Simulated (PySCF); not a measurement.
Isomers of C5H6O, mass 82.042 u with the commonest isotopes. Theory: PBE0-D3(BJ)/def2-SVP geometry optimisation, gas phase (PySCF 2.14.0). One conformer each, none proved a minimum here; rigid rotors.

Question: Order these by rotational constant B, largest first.
A. 2-cyclopenten-1-one (`C1CCC(C=1)=O`)
B. `[CH2:1]=[C:2]=[CH:3][C:4]([CH3:5])=[O:6]` with C2–C3–C4–C5 -2°
C. `[CH:1]#[C:2]/[CH:3]=[CH:4]/[O:5][CH3:6]` with C3–C4–O5–C6 0°
D. `[CH2:1]=[CH:2]/[CH:3]=[CH:4]/[CH:5]=[O:6]` with C1–C2–C3–C4 180°, C3–C4–C5–O6 179°
E. `[CH:1]#[C:2][CH:3]1[CH2:4][O:5][CH2:6]1` with C2–C3–C4–O5 130°, C3–C4–O5–C6 -11°, C4–O5–C6–C3 11°, C2–C3–C6–O5 -130°
F. `[CH2:1]=[CH:2][C:3](=[O:4])[CH:5]=[CH2:6]` with C1–C2–C3–O4 0°, C2–C3–C5–C6 180°
G. `Cc1ccoc1`

Answer: A (3597 MHz), G (3385 MHz), E (2390 MHz), F (2283 MHz), B (2211 MHz), C (1615 MHz), D (1343 MHz).

Question: Order these by out-of-plane moment Σ m c² = (Ia + Ib − Ic)/2, smallest first.
A. `[CH2:1]=[CH:2][C:3](=[O:4])[CH:5]=[CH2:6]` with C1–C2–C3–O4 0°, C2–C3–C5–C6 180°
B. `[CH2:1]=[C:2]=[CH:3][C:4]([CH3:5])=[O:6]` with C2–C3–C4–C5 -2°
C. `[CH:1]#[C:2][CH:3]1[CH2:4][O:5][CH2:6]1` with C2–C3–C4–O5 130°, C3–C4–O5–C6 -11°, C4–O5–C6–C3 11°, C2–C3–C6–O5 -130°
D. `[CH:1]#[C:2]/[CH:3]=[CH:4]/[O:5][CH3:6]` with C3–C4–O5–C6 0°

Answer: A (0.00 u·Å²), D (1.62 u·Å²), B (3.36 u·Å²), C (12.34 u·Å²).

Question: Order these by rotational constant C, largest first.
A. `[CH:1]#[C:2]/[CH:3]=[CH:4]/[O:5][CH3:6]` with C3–C4–O5–C6 0°
B. `[CH2:1]=[C:2]=[CH:3][C:4]([CH3:5])=[O:6]` with C2–C3–C4–C5 -2°
C. `[CH:1]#[C:2][CH:3]1[CH2:4][O:5][CH2:6]1` with C2–C3–C4–O5 130°, C3–C4–O5–C6 -11°, C4–O5–C6–C3 11°, C2–C3–C6–O5 -130°
D. 2-cyclopenten-1-one, `O=C1C=CCC1`
E. `[CH2:1]=[CH:2]/[CH:3]=[CH:4]/[CH:5]=[O:6]` with C1–C2–C3–C4 180°, C3–C4–C5–O6 179°
F. `[CH2:1]=[CH:2][C:3](=[O:4])[CH:5]=[CH2:6]` with C1–C2–C3–O4 0°, C2–C3–C5–C6 180°

Answer: D (2503 MHz), C (2149 MHz), F (1873 MHz), B (1796 MHz), A (1495 MHz), E (1283 MHz).

```json
{"SMILES": "C#C/C=C/OC", "point group": "Cs", "Ia (u·Å²)": "28.27", "Ib (u·Å²)": "312.96", "Ic (u·Å²)": "337.98", "κ": "-0.99", "μa (D)": "1.55", "μb (D)": "0.85", "μc (D)": "0.00"}
{"SMILES": "C=CC(=O)C=C", "point group": "C2v", "Ia (u·Å²)": "48.45", "Ib (u·Å²)": "221.37", "Ic (u·Å²)": "269.82", "κ": "-0.90", "μa (D)": "0.00", "μb (D)": "2.35", "μc (D)": "0.01"}
{"SMILES": "C=C/C=C/C=O", "point group": "Cs", "Ia (u·Å²)": "17.61", "Ib (u·Å²)": "376.39", "Ic (u·Å²)": "393.98", "κ": "-1.00", "μa (D)": "3.85", "μb (D)": "0.65", "μc (D)": "0.02"}
{"SMILES": "C=C=CC(C)=O", "point group": "–", "Ia (u·Å²)": "59.50", "Ib (u·Å²)": "228.59", "Ic (u·Å²)": "281.36", "κ": "-0.88", "μa (D)": "3.10", "μb (D)": "1.48", "μc (D)": "0.02"}
{"SMILES": "O=C1C=CCC1", "point group": "Cs", "Ia (u·Å²)": "67.69", "Ib (u·Å²)": "140.49", "Ic (u·Å²)": "201.93", "κ": "-0.56", "μa (D)": "3.62", "μb (D)": "0.17", "μc (D)": "0.01"}
{"SMILES": "C#CC1COC1", "point group": "Cs", "Ia (u·Å²)": "48.46", "Ib (u·Å²)": "211.44", "Ic (u·Å²)": "235.21", "κ": "-0.94", "μa (D)": "1.16", "μb (D)": "0.00", "μc (D)": "0.67"}
{"SMILES": "Cc1ccoc1", "point group": "Cs", "Ia (u·Å²)": "56.39", "Ib (u·Å²)": "149.32", "Ic (u·Å²)": "202.54", "κ": "-0.72", "μa (D)": "0.77", "μb (D)": "0.40", "μc (D)": "0.00"}
```

Timing: 7 timed runs behind this (PBE0-D3(BJ)/def2-SVP geometry optimisation; inputs of 12 atoms) took 14 to 86 s of wall time each (median 39 s), on one thread of Arm Neoverse V2 (where recorded). Some hosts were shared with other jobs.
